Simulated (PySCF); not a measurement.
Gas-phase reaction: 2 CH2CF2 + 2 CH2 → 2 CHF2 + C4H6 (cyclic)

Method: PySCF energies plus ideal-gas RRHO corrections (1 bar). † marks an energy on the PBE0/def2-TZVP geometry and frequencies; other levels use their own. MP2 freezes the core. Open shells (unrestricted): CH2 (multiplicity 3), CHF2 (multiplicity 2); the rest are closed-shell singlets. CHF2: computed as isolated molecules; such fragments, hydroxides, amides, oligomers or adducts are transient or little studied in the gas. MP2 isn't extrapolated to the basis-set limit.

```csv
level,"ΔH°(298 K), kJ"
BLYP/def2-TZVP†,-390
MP2/def2-TZVPP†,…
PBE/def2-SVP,-431
PBE0/def2-QZVP†,-417
PBE0/def2-SVP†,…
```

Problem. Complete the blanks.

Solution. 
- MP2/def2-TZVPP†, ΔH°(298 K), kJ: -412
- PBE0/def2-SVP†, ΔH°(298 K), kJ: -422
